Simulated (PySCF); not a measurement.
PySCF job for B(F)3 anion (BF3), SMILES FB(F)F (connectivity only; charge and spin as stated), charge -1, multiplicity 2, PBE/def2-TZVPD. The structure is a stationary point at ωB97X-D3(BJ)/def2-SVPD. The multiplicity is an assumed one; other spin states were not compared. The isomer is the one that the SMILES or the coordinates give; other isomers of the formula were not compared.

```python
import numpy as np
from pyscf import gto, scf, dft, lo
from pyscf.data import radii
from pyscf.prop.polarizability import uks as pol

mol = gto.M(
    atom='''
    B    -0.00000000    0.00000000   -0.38740244
    F     1.15975899    0.66958717    0.07174119
    F     0.00000000   -1.33917433    0.07174119
    F    -1.15975899    0.66958716    0.07174119
    ''',
    basis='def2-TZVPD',
    charge=-1,
    spin=1,
    max_memory=1600,
    verbose=4,
)
mf = dft.UKS(mol, xc='pbe').density_fit(auxbasis='def2-universal-jkfit')
mf.grids.level = 3
mf.conv_tol = 1e-10
mf.max_cycle = 100
mf.kernel()
fine, coarse = mf.grids, dft.Grids(mol).set(level=1).build(with_non0tab=True)
for _ in range(3):  # follow internal instabilities
    mf.grids = coarse
    mo, _, stable, _ = mf.stability(return_status=True, nroots=4)
    mf.grids = fine
    if stable:
        break
    mf.kernel(mf.make_rdm1(mo, mf.mo_occ))
mf.analyze()

# [left out here: the lines that compute and print the populations, bond orders and multipoles]
```

Output:

```
PySCF version 2.14.0

[INPUT] verbose = 4
[INPUT] num. atoms = 4
[INPUT] num. electrons = 33
[INPUT] charge = -1
[INPUT] spin (= nelec alpha-beta = 2S) = 1
[INPUT] symmetry False subgroup None
[INPUT] Mole.unit = angstrom
[INPUT] Symbol           X                Y                Z      unit          X                Y                Z       unit  Magmom
[INPUT]  1 B      0.000000000000   0.000000000000  -0.387402440000 AA    0.000000000000   0.000000000000  -0.732084511588 Bohr   0.0
[INPUT]  2 F      1.159758990000   0.669587170000   0.071741190000 AA    2.191626861602   1.265336367823   0.135571200950 Bohr   0.0
[INPUT]  3 F      0.000000000000  -1.339174330000   0.071741190000 AA    0.000000000000  -2.530672716748   0.135571200950 Bohr   0.0
[INPUT]  4 F     -1.159758990000   0.669587160000   0.071741190000 AA   -2.191626861602   1.265336348925   0.135571200950 Bohr   0.0

nuclear repulsion = 105.900249599668
number of shells = 55
number of NR pGTOs = 217
number of NR cGTOs = 157
basis = def2-TZVPD
ecp = {}


[settings echo left out]
init E= -324.501579283065
  alpha nocc = 17  HOMO = -0.131510609555058  LUMO = -0.000992725479456169
  beta  nocc = 16  HOMO = -0.433750593554005  LUMO = -0.13151060955505

WARN: HOMO -0.131510609555058 >= LUMO -0.13151060955505

cycle= 1 E= -324.239143948047  delta_E= 0.262  |g|= 0.633  |ddm|= 1.12
  alpha nocc = 17  HOMO = 0.121649612911114  LUMO = 0.213877499874948
  beta  nocc = 16  HOMO = 0.0631961138171775  LUMO = 0.154409531153348
  HOMO = 0.121649612911  LUMO = 0.154409531153  gap/eV = 0.89144
cycle= 2 E= -323.736036399823  delta_E= 0.503  |g|= 1.42  |ddm|= 22.2
  alpha nocc = 17  HOMO = 0.06716392484228  LUMO = 0.178373423522093
  beta  nocc = 16  HOMO = -0.118575513749222  LUMO = 0.121721156207347
  HOMO = 0.0671639248423  LUMO = 0.121721156207  gap/eV = 1.48458
cycle= 3 E= -324.371137031919  delta_E= -0.635  |g|= 0.0177  |ddm|= 19.2
  alpha nocc = 17  HOMO = 0.0701218079465491  LUMO = 0.182605653794613
  beta  nocc = 16  HOMO = -0.108363475398209  LUMO = 0.125567607845301
  HOMO = 0.0701218079465  LUMO = 0.125567607845  gap/eV = 1.50876
cycle= 4 E= -324.371260879856  delta_E= -0.000124  |g|= 0.0129  |ddm|= 0.485
  alpha nocc = 17  HOMO = 0.0677682542272855  LUMO = 0.180525765506346
  beta  nocc = 16  HOMO = -0.111342035135162  LUMO = 0.12400595537077
  HOMO = 0.0677682542273  LUMO = 0.124005955371  gap/eV = 1.53031
cycle= 5 E= -324.37132568591  delta_E= -6.48e-05  |g|= 0.00499  |ddm|= 0.302
  alpha nocc = 17  HOMO = 0.0687263735489445  LUMO = 0.181042200433632
  beta  nocc = 16  HOMO = -0.111313515375394  LUMO = 0.124472920327641
  HOMO = 0.0687263735489  LUMO = 0.124472920328  gap/eV = 1.51694
cycle= 6 E= -324.3713365183  delta_E= -1.08e-05  |g|= 0.0016  |ddm|= 0.124
  alpha nocc = 17  HOMO = 0.0682732915301045  LUMO = 0.180678122999189
  beta  nocc = 16  HOMO = -0.111727698016591  LUMO = 0.124168679430351
  HOMO = 0.0682732915301  LUMO = 0.12416867943  gap/eV = 1.52099
cycle= 7 E= -324.371338285027  delta_E= -1.77e-06  |g|= 0.000122  |ddm|= 0.0443
  alpha nocc = 17  HOMO = 0.0682461338200007  LUMO = 0.180652307457602
  beta  nocc = 16  HOMO = -0.111744034841764  LUMO = 0.124153492672075
  HOMO = 0.06824613382  LUMO = 0.124153492672  gap/eV = 1.52132
cycle= 8 E= -324.371338291457  delta_E= -6.43e-09  |g|= 3.82e-05  |ddm|= 0.00161
  alpha nocc = 17  HOMO = 0.068256562728795  LUMO = 0.180659234612725
  beta  nocc = 16  HOMO = -0.111733296338325  LUMO = 0.124159901945671
  HOMO = 0.0682565627288  LUMO = 0.124159901946  gap/eV = 1.52121
cycle= 9 E= -324.371338292417  delta_E= -9.6e-10  |g|= 1.46e-05  |ddm|= 0.00137
  alpha nocc = 17  HOMO = 0.0682569882972004  LUMO = 0.180659073347953
  beta  nocc = 16  HOMO = -0.111733135649169  LUMO = 0.124159729231245
  HOMO = 0.0682569882972  LUMO = 0.124159729231  gap/eV = 1.52119
cycle= 10 E= -324.371338292438  delta_E= -2.06e-11  |g|= 1.2e-05  |ddm|= 6.12e-05
  alpha nocc = 17  HOMO = 0.0682558267073254  LUMO = 0.180657780609424
  beta  nocc = 16  HOMO = -0.111734203121075  LUMO = 0.124158714672223
  HOMO = 0.0682558267073  LUMO = 0.124158714672  gap/eV = 1.52120
cycle= 11 E= -324.371338292487  delta_E= -4.89e-11  |g|= 5.89e-07  |ddm|= 9.36e-05
  alpha nocc = 17  HOMO = 0.0682559660026953  LUMO = 0.180657842258464
  beta  nocc = 16  HOMO = -0.111734211717428  LUMO = 0.124158735502665
  HOMO = 0.0682559660027  LUMO = 0.124158735503  gap/eV = 1.52119
Extra cycle  E= -324.371338292488  delta_E= -1.02e-12  |g|= 9.57e-07  |ddm|= 1.52e-05
converged SCF energy = -324.371338292488  <S^2> = 0.75200142  2S+1 = 2.0020004
tot grids = 21080
uhf_internal: lowest eigs of H = [0.93372994 0.93464625 0.9358761  0.93624998]
<class 'pyscf.df.df_jk.DFUKS'> wavefunction is stable in the internal stability analysis
**** SCF Summaries ****
Total Energy =                        -324.371338292487906
Nuclear Repulsion Energy =             105.900249599668015
One-electron Energy =                 -669.940376907755081
[...]
spin density of  0 B =      0.82716
spin density of  1 F =      0.05761
spin density of  2 F =      0.05761
spin density of  3 F =      0.05761
 ** Mulliken pop alpha/beta on meta-lowdin orthogonal AOs **
 ** Mulliken pop       alpha | beta **
pop of  0 B 1s        0.99980 | 0.99973
pop of  0 B 2s        0.57427 | 0.25356
pop of  0 B 3s        0.03562 | 0.00409
pop of  0 B 4s        0.00864 | 0.00014
pop of  0 B 5s        0.02162 | 0.00033
pop of  0 B 6s        0.03521 | 0.00003
pop of  0 B 2px       0.25305 | 0.24723
pop of  0 B 2py       0.25305 | 0.24723
pop of  0 B 2pz       0.54371 | 0.17550
pop of  0 B 3px       0.00793 | 0.00780
pop of  0 B 3py       0.00793 | 0.00780
pop of  0 B 3pz       0.00778 | 0.00208
pop of  0 B 4px       0.00081 | 0.00086
pop of  0 B 4py       0.00081 | 0.00086
pop of  0 B 4pz       0.00262 | 0.00017
pop of  0 B 3dxy      0.00198 | 0.00194
pop of  0 B 3dyz      0.00208 | 0.00202
pop of  0 B 3dz^2     0.00912 | 0.00164
pop of  0 B 3dxz      0.00208 | 0.00202
pop of  0 B 3dx2-y2    0.00198 | 0.00194
pop of  0 B 4dxy      0.00022 | 0.00022
pop of  0 B 4dyz      0.00004 | 0.00007
pop of  0 B 4dz^2     0.00228 | 0.00011
pop of  0 B 4dxz      0.00004 | 0.00007
pop of  0 B 4dx2-y2    0.00022 | 0.00022
pop of  0 B 5dxy      0.00007 | 0.00007
pop of  0 B 5dyz      0.00010 | 0.00009
pop of  0 B 5dz^2     0.01213 | 0.00002
pop of  0 B 5dxz      0.00010 | 0.00009
pop of  0 B 5dx2-y2    0.00007 | 0.00007
pop of  0 B 4f-3      0.00022 | 0.00019
pop of  0 B 4f-2      0.00002 | 0.00003
pop of  0 B 4f-1      0.00013 | 0.00024
pop of  0 B 4f+0      0.00023 | 0.00025
pop of  0 B 4f+1      0.00013 | 0.00024
pop of  0 B 4f+2      0.00002 | 0.00003
pop of  0 B 4f+3      0.00034 | 0.00034
pop of  1 F 1s        0.99998 | 0.99998
pop of  1 F 2s        0.90847 | 0.90504
pop of  1 F 3s        0.00282 | 0.00195
pop of  1 F 4s        0.00403 | 0.00059
pop of  1 F 5s        0.00752 | 0.00022
pop of  1 F 6s        0.00552 | 0.00012
pop of  1 F 2px       0.89906 | 0.89968
pop of  1 F 2py       0.94097 | 0.94201
pop of  1 F 2pz       0.95169 | 0.92145
pop of  1 F 3px       0.00120 | 0.00100
pop of  1 F 3py       0.00182 | 0.00171
pop of  1 F 3pz       0.00184 | 0.00095
pop of  1 F 4px       0.00089 | 0.00023
pop of  1 F 4py       0.00050 | 0.00028
pop of  1 F 4pz       0.00112 | 0.00012
pop of  1 F 5px       0.00128 | 0.00033
pop of  1 F 5py       0.00055 | 0.00024
pop of  1 F 5pz       0.00198 | 0.00019
pop of  1 F 3dxy      0.00108 | 0.00093
pop of  1 F 3dyz      0.00025 | 0.00022
pop of  1 F 3dz^2     0.00049 | 0.00033
pop of  1 F 3dxz      0.00065 | 0.00054
pop of  1 F 3dx2-y2    0.00058 | 0.00054
pop of  1 F 4dxy      0.00050 | 0.00029
pop of  1 F 4dyz      0.00015 | 0.00007
pop of  1 F 4dz^2     0.00047 | 0.00013
pop of  1 F 4dxz      0.00039 | 0.00014
pop of  1 F 4dx2-y2    0.00025 | 0.00018
pop of  1 F 5dxy      0.00029 | 0.00012
pop of  1 F 5dyz      0.00012 | 0.00008
pop of  1 F 5dz^2     0.00072 | 0.00010
pop of  1 F 5dxz      0.00027 | 0.00013
pop of  1 F 5dx2-y2    0.00026 | 0.00020
pop of  1 F 4f-3      0.00005 | 0.00005
pop of  1 F 4f-2      0.00003 | 0.00003
pop of  1 F 4f-1      0.00001 | 0.00001
pop of  1 F 4f+0      0.00002 | 0.00002
pop of  1 F 4f+1      0.00002 | 0.00002
pop of  1 F 4f+2      0.00001 | 0.00001
pop of  1 F 4f+3      0.00002 | 0.00002
pop of  2 F 1s        0.99998 | 0.99998
pop of  2 F 2s        0.90847 | 0.90504
pop of  2 F 3s        0.00282 | 0.00195
pop of  2 F 4s        0.00403 | 0.00059
pop of  2 F 5s        0.00752 | 0.00022
pop of  2 F 6s        0.00552 | 0.00012
pop of  2 F 2px       0.96192 | 0.96317
pop of  2 F 2py       0.87810 | 0.87851
pop of  2 F 2pz       0.95170 | 0.92145
pop of  2 F 3px       0.00214 | 0.00206
pop of  2 F 3py       0.00088 | 0.00064
pop of  2 F 3pz       0.00184 | 0.00095
pop of  2 F 4px       0.00030 | 0.00031
pop of  2 F 4py       0.00108 | 0.00021
pop of  2 F 4pz       0.00112 | 0.00012
pop of  2 F 5px       0.00019 | 0.00020
pop of  2 F 5py       0.00165 | 0.00037
pop of  2 F 5pz       0.00198 | 0.00019
pop of  2 F 3dxy      0.00034 | 0.00034
pop of  2 F 3dyz      0.00084 | 0.00071
pop of  2 F 3dz^2     0.00049 | 0.00033
pop of  2 F 3dxz      0.00005 | 0.00005
pop of  2 F 3dx2-y2    0.00133 | 0.00113
pop of  2 F 4dxy      0.00012 | 0.00012
pop of  2 F 4dyz      0.00052 | 0.00018
pop of  2 F 4dz^2     0.00047 | 0.00013
pop of  2 F 4dxz      0.00003 | 0.00003
pop of  2 F 4dx2-y2    0.00062 | 0.00035
pop of  2 F 5dxy      0.00024 | 0.00024
pop of  2 F 5dyz      0.00034 | 0.00015
pop of  2 F 5dz^2     0.00072 | 0.00010
pop of  2 F 5dxz      0.00005 | 0.00005
pop of  2 F 5dx2-y2    0.00030 | 0.00008
pop of  2 F 4f-3      0.00005 | 0.00005
pop of  2 F 4f-2      0.00001 | 0.00001
pop of  2 F 4f-1      0.00002 | 0.00002
pop of  2 F 4f+0      0.00002 | 0.00002
pop of  2 F 4f+1      0.00000 | 0.00000
pop of  2 F 4f+2      0.00004 | 0.00003
pop of  2 F 4f+3      0.00002 | 0.00002
pop of  3 F 1s        0.99998 | 0.99998
pop of  3 F 2s        0.90847 | 0.90504
pop of  3 F 3s        0.00282 | 0.00195
pop of  3 F 4s        0.00403 | 0.00059
pop of  3 F 5s        0.00752 | 0.00022
pop of  3 F 6s        0.00552 | 0.00012
pop of  3 F 2px       0.89906 | 0.89968
pop of  3 F 2py       0.94097 | 0.94201
pop of  3 F 2pz       0.95169 | 0.92145
pop of  3 F 3px       0.00120 | 0.00100
pop of  3 F 3py       0.00182 | 0.00171
pop of  3 F 3pz       0.00184 | 0.00095
pop of  3 F 4px       0.00089 | 0.00023
pop of  3 F 4py       0.00050 | 0.00028
pop of  3 F 4pz       0.00112 | 0.00012
pop of  3 F 5px       0.00128 | 0.00033
pop of  3 F 5py       0.00055 | 0.00024
pop of  3 F 5pz       0.00198 | 0.00019
pop of  3 F 3dxy      0.00108 | 0.00093
pop of  3 F 3dyz      0.00025 | 0.00022
pop of  3 F 3dz^2     0.00049 | 0.00033
pop of  3 F 3dxz      0.00065 | 0.00054
pop of  3 F 3dx2-y2    0.00058 | 0.00054
pop of  3 F 4dxy      0.00050 | 0.00029
pop of  3 F 4dyz      0.00015 | 0.00007
pop of  3 F 4dz^2     0.00047 | 0.00013
pop of  3 F 4dxz      0.00039 | 0.00014
pop of  3 F 4dx2-y2    0.00025 | 0.00018
pop of  3 F 5dxy      0.00029 | 0.00012
pop of  3 F 5dyz      0.00012 | 0.00008
pop of  3 F 5dz^2     0.00072 | 0.00010
pop of  3 F 5dxz      0.00027 | 0.00013
pop of  3 F 5dx2-y2    0.00026 | 0.00020
pop of  3 F 4f-3      0.00005 | 0.00005
pop of  3 F 4f-2      0.00003 | 0.00003
pop of  3 F 4f-1      0.00001 | 0.00001
pop of  3 F 4f+0      0.00002 | 0.00002
pop of  3 F 4f+1      0.00002 | 0.00002
pop of  3 F 4f+2      0.00001 | 0.00001
pop of  3 F 4f+3      0.00002 | 0.00002
In total            17.00000 | 16.00000
 [note: PySCF takes these on meta-Lowdin orbitals]
 ** Mulliken atomic charges   ( Nelec_alpha | Nelec_beta ) **
charge of  0B =      0.25425  (     2.78645      1.95929 )
charge of  1F =     -0.41808  (     4.73785      4.68024 )
charge of  2F =     -0.41809  (     4.73785      4.68024 )
charge of  3F =     -0.41808  (     4.73785      4.68024 )

WARN: System has nonzero charge -1; the dipole moment is origin-dependent.
Location of origin: [0. 0. 0.]

Dipole moment(X, Y, Z, Debye): -0.00000,  0.00007,  1.67646
Mulliken charges [ 0.3492 -0.4497 -0.4497 -0.4497] spin [0.7142 0.0953 0.0953 0.0953]
lowdin charges [-1.0477  0.0159  0.0159  0.0159] spin [0.7058 0.0981 0.0981 0.0981]
meta_lowdin charges [ 0.2543 -0.4181 -0.4181 -0.4181] spin [0.8272 0.0576 0.0576 0.0576]
bond order B1-F2: Mayer 1.039, Wiberg (Lowdin) 1.979
bond order B1-F3: Mayer 1.039, Wiberg (Lowdin) 1.979
bond order F2-F3: Mayer 0.006, Wiberg (Lowdin) 0.316
bond order B1-F4: Mayer 1.039, Wiberg (Lowdin) 1.979
bond order F2-F4: Mayer 0.006, Wiberg (Lowdin) 0.316
bond order F3-F4: Mayer 0.006, Wiberg (Lowdin) 0.316
dipole / D [-0.0000e+00  1.0000e-04  1.6765e+00] traceless quadrupole (Buckingham) / D A [[ 1.010e-01 -0.000e+00  0.000e+00]
 [-0.000e+00  1.009e-01 -1.000e-04]
 [ 0.000e+00 -1.000e-04 -2.018e-01]]
ESP charges [-0.738  -0.0863 -0.0893 -0.0863]
Isotropic polarizability 67.3910991379
Polarizability anisotropy 16.6032861097
```

Self-consistency was reached. The highest occupied orbital lies at +0.068 hartree, so at this level the extra electron is held by the finite basis and the anion may be unbound; the polarizability, multipoles and populations depend on the diffuse functions used.

Cost: very roughly 100 core-seconds.
